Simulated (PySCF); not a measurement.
Species: nitroaniline, C₆H₆N₂O₂.
Structure used (PBE0-D3(BJ)/def2-SVP), in Å, numbered top down from 1:
```xyz
16
C6H6N2O2 angstrom
N     -2.794    0.102   -0.053
C     -1.434    0.053   -0.033
C     -0.753   -1.174   -0.186
C      0.629   -1.228   -0.139
C      1.356   -0.056    0.061
N      2.808   -0.112    0.109
O      3.407    0.928    0.291
O      3.335   -1.196   -0.037
C      0.710    1.170    0.215
C     -0.672    1.224    0.169
H     -3.264    0.994   -0.098
H     -3.321   -0.706   -0.348
H     -1.326   -2.092   -0.341
H      1.168   -2.168   -0.257
H      1.311    2.066    0.369
H     -1.182    2.183    0.290
```

Theory: PySCF, PBE0-D3(BJ)/def2-SVP geometry optimisation, gas phase.

Take the most abundant isotopes and a rigid rotor. 

Problem. Give the principal moments of inertia and the rotational constants in cm⁻¹.

Solution. Ia = 127.78, Ib = 611.05, Ic = 738.74 u·Å²; 505379 MHz·u·Å²/I gives 3955, 827.1 and 684.1 MHz, that is A = 0.13193, B = 0.02759, C = 0.02282 cm⁻¹.

Problem. What kind of rotor is it?

Solution. A near-prolate asymmetric top. Ray's parameter κ = (2B − A − C)/(A − C) = -0.913; −1 is the prolate and +1 the oblate limit.

Problem. What does the inertial defect say?

Solution. Not planar: Δ = Ic − Ia − Ib = -0.09 u·Å². For a rigid frame Δ = −2 Σ m c², so Σ m c² = 0.04 u·Å² lies off the ab plane: 0.04 from hydrogen and 0.01 from heavier atoms. The atom farthest from that plane is 0.13 Å away.

Problem. Which types of transition are allowed, and where do some lines up to J = 5 fall?

Solution. The dipole components are |μa| = 7.36 D, |μb| = 0.00 D, |μc| = 0.45 D. Intensities carry the squares of the components, which stand as 1.00 : 0.00 : 0.00 (a : b : c). Some of the stronger lines:

```csv
type,branch,"J(Ka,Kc)",MHz,lower level (cm⁻¹)
a,Q,"2(1,1) ← 2(1,2)",429,0.251
a,Q,"3(1,2) ← 3(1,3)",858,0.395
a,Q,"4(1,3) ← 4(1,4)",1429,0.587
a,R,"1(0,1) ← 0(0,0)",1511,0.000
a,Q,"5(1,4) ← 5(1,5)",2142,0.826
a,R,"2(0,2) ← 1(0,1)",3018,0.050
a,R,"2(1,1) ← 1(1,0)",3165,0.160
a,R,"3(1,3) ← 2(1,2)",4316,0.251
a,R,"3(0,3) ← 2(0,2)",4514,0.151
a,R,"3(2,2) ← 2(2,1)",4534,0.578
a,R,"4(1,4) ← 3(1,3)",5750,0.395
a,R,"4(0,4) ← 3(0,3)",5997,0.302
a,R,"4(2,3) ← 3(2,2)",6041,0.729
a,R,"4(3,2) ← 3(3,1)",6054,1.263
a,R,"4(3,1) ← 3(3,0)",6055,1.263
a,R,"4(2,2) ← 3(2,1)",6089,0.730
a,R,"5(1,5) ← 4(1,4)",7179,0.587
a,R,"5(2,4) ← 4(2,3)",7545,0.931
a,R,"5(4,2) ← 4(4,1)",7567,2.212
a,R,"5(4,1) ← 4(4,0)",7567,2.212
a,R,"5(3,3) ← 4(3,2)",7571,1.465
a,R,"5(3,2) ← 4(3,1)",7573,1.465
a,R,"5(2,3) ← 4(2,2)",7639,0.933
```

No frequency check. No vibrational averaging or centrifugal distortion is included, and the geometry carries the error of its method. A rigid rotor knows nothing of inversion at nitrogen, which can split or shift real lines. Quadrupole hyperfine structure (14N) is left out.

The PBE0-D3(BJ)/def2-SVP geometry optimisation behind this (16 atoms in its input) needed 4.1 min of wall time on one thread of Arm Neoverse V1, with a peak memory of 0.69 GiB. The host was shared, so the time is rough.
